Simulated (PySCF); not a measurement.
Gas-phase reaction: 2 CHClF2 → CHF3 + CHCl2F

Energies from PySCF (xtb for GFN2), thermal terms from the rigid-rotor harmonic-oscillator model, ideal gas at 1 bar. Table values come from the NASA 1993 polynomials. † marks an energy on the PBE0/def2-TZVP geometry and frequencies; other levels use their own. MP2 and CCSD(T) freeze the core. All species are closed-shell singlets. MP2 isn't extrapolated to the basis-set limit; its ΔH°(298 K) is -17.4 kJ in def2-SVP and -17.1 kJ in def2-TZVPP. CCSD(T) isn't extrapolated to the basis-set limit; its ΔH°(298 K) is -15.4 kJ in def2-SVP and -14.6 kJ in def2-TZVPP. The harmonic model lacks anharmonicity and excited electronic states, which grow with temperature; levels with a mode under 35 cm⁻¹ are left out. The table's entry may be an old estimate for CHClF2, CHF3, CHCl2F (not checked at source).

```csv
level,"ΔH°(298 K), kJ",minus table,"ΔG°(1800 K), kJ"
table,-10.9,-,4.5
BLYP/def2-TZVP†,-7.2,3.7,10.1
CCSD(T)/def2-SVP†,-15.4,-4.5,1.8
GFN2-xTB,-13.7,-2.8,3.6
M06-2X/def2-TZVP†,-13.2,-2.3,4.1
MP2/def2-SVP†,-17.4,-6.5,-0.2
PBE/def2-SVP,-9.3,1.6,7.7
PBE/def2-TZVP†,-8.5,2.4,8.8
r2SCAN/def2-TZVP†,-9.7,1.2,7.6
ωB97X-V/def2-TZVP†,-11.2,-0.3,6.1
```
